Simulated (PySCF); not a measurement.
Isomers of C8H10O.

All values: PBE0/pcSseg-1 (PySCF) at GFN2-xTB geometries, gas phase, one conformer each.

Question: Rank by the lowest Hirshfeld charge on any atom, highest value first.
A. `[CH2:1]=[CH:2][CH2:3][C:4]1=[CH:5][C:6](=[O:7])[CH2:8][CH2:9]1` with C1–C2–C3–C4 118°, C2–C3–C4–C5 110°
B. `[CH3:1][c:2]1[cH:3][cH:4][c:5]([CH2:6][OH:7])[cH:8][cH:9]1` with C4–C5–C6–O7 -75°, C5–C6–O7–H -55° (4-methylbenzyl alcohol)
C. `[CH2:1]=[CH:2][CH2:3][C@H:4]([C:5]#[C:6][CH3:7])[CH:8]=[O:9]` with C1–C2–C3–C4 126°, C2–C3–C4–C5 58°, C3–C4–C8–O9 -125°
D. `[CH3:1][C:2]#[C:3][C:4]1=[CH:5][O:6][CH2:7][CH2:8][CH2:9]1` with C4–C5–O6–C7 9°, C5–O6–C7–C8 -41°, O6–C7–C8–C9 62°, C7–C8–C9–C4 -47°
E. `[CH3:1][O:2][CH2:3][c:4]1[cH:5][cH:6][cH:7][cH:8][cH:9]1` with C1–O2–C3–C4 67°, O2–C3–C4–C5 -133°

Answer: D (-0.113 e), E (-0.144 e), C (-0.223 e), B (-0.238 e), A (-0.264 e).

Question: Rank by the highest Hirshfeld charge on any atom, lowest value first.
A. `[CH2:1]=[C:2]=[C:3]([CH:4]=[O:5])[C@@H:6]([CH3:7])[CH:8]=[CH2:9]` with C2–C3–C4–O5 -179°, C2–C3–C6–C7 -77°, C3–C6–C8–C9 116°
B. `[CH3:1][O:2][CH2:3][c:4]1[cH:5][cH:6][cH:7][cH:8][cH:9]1` with C1–O2–C3–C4 67°, O2–C3–C4–C5 -133°
C. `[CH3:1][C@@H:2]([OH:3])[c:4]1[cH:5][cH:6][cH:7][cH:8][cH:9]1` with C1–C2–O3–H 61°, C1–C2–C4–C5 98° (1-phenylethanol)
D. `[CH3:1][O:2][C@@:3]12[CH:4]=[CH:5][C@H:6]3[C@@H:7]1[C@@:8]23[CH3:9]` with C1–O2–C3–C4 -72°
E. `[CH2:1]=[CH:2][CH2:3][C:4]1=[CH:5][C:6](=[O:7])[CH2:8][CH2:9]1` with C1–C2–C3–C4 118°, C2–C3–C4–C5 110°
F. `[CH3:1][O:2][C:3]1=[CH:4][CH:5]=[CH:6][CH:7]=[CH:8][CH2:9]1` with C1–O2–C3–C4 -11°, C3–C4–C5–C6 -33°, C5–C6–C7–C8 34°, C7–C8–C9–C3 -71°, O2–C3–C9–C8 -110°

Answer: B (+0.050 e), D (+0.074 e), F (+0.092 e), A (+0.117 e), E (+0.143 e), C (+0.153 e).

Question: Rank by LUMO energy, highest first.
A. `[CH2:1]=[CH:2][CH2:3][C@H:4]([C:5]#[C:6][CH3:7])[CH:8]=[O:9]` with C1–C2–C3–C4 126°, C2–C3–C4–C5 58°, C3–C4–C8–O9 -125°
B. `[CH3:1][O:2][C:3]1=[CH:4][CH:5]=[CH:6][CH:7]=[CH:8][CH2:9]1` with C1–O2–C3–C4 -11°, C3–C4–C5–C6 -33°, C5–C6–C7–C8 34°, C7–C8–C9–C3 -71°, O2–C3–C9–C8 -110°
C. `[CH3:1][C:2]#[C:3][C:4]#[C:5][C@@H:6]([CH3:7])[CH2:8][OH:9]` with C5–C6–C8–O9 63°, C6–C8–O9–H -56°
D. `[CH3:1][C:2]#[C:3][C:4]1=[CH:5][O:6][CH2:7][CH2:8][CH2:9]1` with C4–C5–O6–C7 9°, C5–O6–C7–C8 -41°, O6–C7–C8–C9 62°, C7–C8–C9–C4 -47°
E. `[CH2:1]=[C:2]=[C:3]([CH:4]=[O:5])[C@@H:6]([CH3:7])[CH:8]=[CH2:9]` with C2–C3–C4–O5 -179°, C2–C3–C6–C7 -77°, C3–C6–C8–C9 116°
F. `[CH3:1][O:2][c:3]1[cH:4][cH:5][cH:6][c:7]([CH3:8])[cH:9]1` with C1–O2–C3–C4 0°

Answer: D (0.09 eV), F (-0.04 eV), C (-0.34 eV), B (-0.53 eV), A (-0.77 eV), E (-1.60 eV).

All values together:

| SMILES | μ (D) | HOMO (eV) | LUMO (eV) | lowest IAO charge (e) | highest IAO charge (e) | lowest Hirshfeld charge (e) | highest Hirshfeld charge (e) |
| --- | --- | --- | --- | --- | --- | --- | --- |
| C=CC[C@H](C#CC)C=O | 3.19 | -7.00 | -0.77 | -0.437 (C) | +0.277 (C) | -0.223 (O) | +0.135 (C) |
| CC#CC#C[C@@H](C)CO | 2.11 | -6.93 | -0.34 | -0.548 (O) | +0.350 (H) | -0.233 (O) | +0.151 (H) |
| CC#CC1=COCCC1 | 1.32 | -5.84 | 0.09 | -0.433 (C) | +0.170 (H) | -0.113 (O) | +0.058 (H) |
| C=CCC1=CC(=O)CC1 | 4.23 | -6.97 | -1.29 | -0.431 (O) | +0.371 (C) | -0.264 (O) | +0.143 (C) |
| COCc1ccccc1 | 1.24 | -7.20 | -0.32 | -0.392 (O) | +0.160 (H) | -0.144 (O) | +0.050 (H) |
| CO[C@@]12C=C[C@H]3[C@@H]1[C@]32C | 1.12 | -6.24 | 0.28 | -0.430 (C) | +0.195 (C) | -0.139 (O) | +0.074 (C) |
| C=C=C(C=O)[C@@H](C)C=C | 3.37 | -7.34 | -1.60 | -0.411 (C) | +0.252 (C) | -0.222 (O) | +0.117 (C) |
| CCOc1ccccc1 | 1.42 | -6.42 | -0.11 | -0.421 (C) | +0.203 (C) | -0.119 (C) | +0.074 (C) |
| C[C@@H](O)c1ccccc1 | 1.62 | -7.21 | -0.28 | -0.541 (O) | +0.340 (H) | -0.226 (O) | +0.153 (H) |
| COc1cccc(C)c1 | 0.99 | -6.35 | -0.04 | -0.424 (C) | +0.205 (C) | -0.115 (C) | +0.073 (C) |
| Cc1ccc(CO)cc1 | 2.01 | -6.97 | -0.30 | -0.548 (O) | +0.347 (H) | -0.238 (O) | +0.158 (H) |
| COC1=CC=CC=CC1 | 1.50 | -5.95 | -0.53 | -0.319 (O) | +0.227 (C) | -0.104 (C) | +0.092 (C) |

Conformers: `[CH2:1]=[CH:2][CH2:3][C@H:4]([C:5]#[C:6][CH3:7])[CH:8]=[O:9]` with C1–C2–C3–C4 126°, C2–C3–C4–C5 58°, C3–C4–C8–O9 -125°; `[CH3:1][C:2]#[C:3][C:4]#[C:5][C@@H:6]([CH3:7])[CH2:8][OH:9]` with C5–C6–C8–O9 63°, C6–C8–O9–H -56°; `[CH3:1][C:2]#[C:3][C:4]1=[CH:5][O:6][CH2:7][CH2:8][CH2:9]1` with C4–C5–O6–C7 9°, C5–O6–C7–C8 -41°, O6–C7–C8–C9 62°, C7–C8–C9–C4 -47°; `[CH2:1]=[CH:2][CH2:3][C:4]1=[CH:5][C:6](=[O:7])[CH2:8][CH2:9]1` with C1–C2–C3–C4 118°, C2–C3–C4–C5 110°; `[CH3:1][O:2][CH2:3][c:4]1[cH:5][cH:6][cH:7][cH:8][cH:9]1` with C1–O2–C3–C4 67°, O2–C3–C4–C5 -133°; `[CH3:1][O:2][C@@:3]12[CH:4]=[CH:5][C@H:6]3[C@@H:7]1[C@@:8]23[CH3:9]` with C1–O2–C3–C4 -72°; `[CH2:1]=[C:2]=[C:3]([CH:4]=[O:5])[C@@H:6]([CH3:7])[CH:8]=[CH2:9]` with C2–C3–C4–O5 -179°, C2–C3–C6–C7 -77°, C3–C6–C8–C9 116°; `[CH3:1][CH2:2][O:3][c:4]1[cH:5][cH:6][cH:7][cH:8][cH:9]1` with C1–C2–O3–C4 -179°, C2–O3–C4–C5 179°; `[CH3:1][C@@H:2]([OH:3])[c:4]1[cH:5][cH:6][cH:7][cH:8][cH:9]1` with C1–C2–O3–H 61°, C1–C2–C4–C5 98°; `[CH3:1][O:2][c:3]1[cH:4][cH:5][cH:6][c:7]([CH3:8])[cH:9]1` with C1–O2–C3–C4 0°; `[CH3:1][c:2]1[cH:3][cH:4][c:5]([CH2:6][OH:7])[cH:8][cH:9]1` with C4–C5–C6–O7 -75°, C5–C6–O7–H -55°; `[CH3:1][O:2][C:3]1=[CH:4][CH:5]=[CH:6][CH:7]=[CH:8][CH2:9]1` with C1–O2–C3–C4 -11°, C3–C4–C5–C6 -33°, C5–C6–C7–C8 34°, C7–C8–C9–C3 -71°, O2–C3–C9–C8 -110°.

Time and hardware: 11 timed runs behind this (PBE0/pcSseg-1 NMR shielding; inputs of 19 atoms) needed 28 to 98 s of wall time each (median 39 s), on one thread of various Arm Neoverse and Intel Xeon processors (where recorded). Some hosts were shared, so the times are rough.
